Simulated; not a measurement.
in.yaml

```yaml
crystal:
  periodic: [false, false, false]
  atoms:
    - {symbol: Ga, position_ang: [0.000000, 0.000000, 0.000000]}
    - {symbol: As, position_ang: [0.000000, 0.000000, 2.703500]}
basis:
  gaussian: {orbitals: STO-3G}
total_charge: 1
magnetization: {spin_polarized: false, initial_magnetization: 5}
hamiltonian: {xc: {name: PBE0}}
correlation: {method: ccsdt_q, electrons: outside_noble_gas}
accuracy: high
```

```sh
$ dft run in.yaml --threads 1 --pin off --events-out ev --progress --plain --max-ram 2393MiB
```

Output:

```
428 factors; integrals over basis functions are off by at most 4.6e-9 eV
mean field evaluation 1: about -111373.7411 eV, gradient 8.8e1 eV
mean field evaluation 2: about -111373.7572 eV, gradient 8.8e1 eV
mean field evaluation 4: about -111867.1146 eV, gradient 4.7e1 eV
mean field evaluation 8: about -111877.0338 eV, gradient 2.8e1 eV
mean field evaluation 16: about -111894.6012 eV, gradient 8.4e-1 eV
mean field evaluation 32: about -111373.7411 eV, gradient 8.8e1 eV
mean field evaluation 64: about -111894.2752 eV, gradient 3.8e0 eV
mean field evaluation 96: about -111894.6668 eV, gradient 4.4e-1 eV
mean field evaluation 128: about -111847.3125 eV, gradient 3.1e1 eV
mean field -111894.67194487 eV, -4112.0533490413 hartree, gradient 2.6e-8 eV, S^2 8.750000; 8 other end points of the search recorded, 0 dependent functions left out
mean field evaluation 160: about -111833.7982 eV, gradient 6.1e-1 eV
...
28 core orbitals not correlated: weight in the atoms' cores, before any rotation towards them, 0.002 or more for the frozen orbitals, at most 0.003 for the correlated occupied ones
reference -111840.03714342 eV, -4110.0455571207 hartree; 6, 1 occupied and 2, 7 virtual orbitals, 428 factors
second order -0.45267835 eV of doubles, -0.11185532 eV of singles
...
cycle  14  -0.82399705 eV  change    1.7e-7 eV  update   1.9e-7
cycle  15  -0.82399711 eV  change   -6.7e-8 eV  update   7.9e-8
cycle  16  -0.82399714 eV  change   -2.2e-8 eV  update   3.8e-8
cycle  17  -0.82399710 eV  change    3.4e-8 eV  update   1.9e-8
cycle  18  -0.82399708 eV  change    1.8e-8 eV  update   5.0e-8
cycle  19  -0.82399709 eV  change   -1.0e-8 eV  update   2.5e-8
cycle  20  -0.82399709 eV  change    1.8e-9 eV  update   7.8e-9
cycle  21  -0.82399709 eV  change    3.6e-9 eV  update   2.7e-9
cycle  22  -0.82399709 eV  change  -8.9e-10 eV  update  8.8e-10
cycle  23  -0.82399709 eV  change  -5.7e-10 eV  update  3.9e-10
perturbative correction 0.00000000 eV, 0.0000000000 hartree
Total energy: -111840.86114051 eV, -4110.0758384552 hartree
```

Ran on 1 thread of Intel Xeon Platinum 8175M, shared host: 34 s wall, 0.17 GiB peak host memory.
